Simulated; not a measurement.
The input, for the program:

```yaml
crystal:
  periodic: [false, false, false]
  atoms:
    - {symbol: H, position_ang: [-2.053586, 0.049803, 0.000000]}
    - {symbol: H, position_ang: [-1.360586, 0.049803, 0.000000]}
    - {symbol: O, position_ang: [0.187414, 0.049803, 0.000000]}
    - {symbol: H, position_ang: [0.439273, -0.890147, 0.000000]}
basis:
  gaussian: {orbitals: 6-31G}
magnetization: {spin_polarized: false, initial_magnetization: 1}
correlation: {active_space: {window: {electrons: 3, orbitals: 3}, states: [{multiplicity: 2, irrep: 12, weights: [1]}]}}
accuracy: high
```

```sh
$ dft run in.yaml --threads 1 --pin off --events-out ev --progress --plain --max-ram 2393MiB
```

One thing in this input was set wrong on purpose, beside settings that are merely unusual. What is the gravest fault, and what does the program do?

Irrep not in the group. How the run ends: stopped by an error.
```
280 factors; integrals over basis functions are off by at most 5.6e-9 eV
mean field evaluation 1: about -2078.5053 eV, gradient 2.0e1 eV
mean field evaluation 2: about -2078.5048 eV, gradient 2.0e1 eV
mean field evaluation 4: about -2080.6756 eV, gradient 2.8e0 eV
mean field evaluation 8: about -2080.7687 eV, gradient 4.7e-3 eV
mean field evaluation 16: about -2080.3991 eV, gradient 4.4e0 eV
mean field evaluation 32: about -2080.7637 eV, gradient 1.3e-1 eV
mean field -2080.76872040 eV, -76.4668400788 hartree, gradient 2.8e-8 eV, S^2 0.750000; 6 other end points of the search recorded, 0 dependent functions left out
reference -2080.76872040 eV, -76.4668400788 hartree; 6, 5 occupied and 9, 10 virtual orbitals, 280 factors
Error: the irrep 12 is not accepted for these orbitals, which take A', A'', or 1 to 2
```

Time and hardware: the run behind this (4 atoms in its input) lasted 0.18 s of wall time on one thread of Arm Neoverse V1. The host was shared, and the program was a development build.
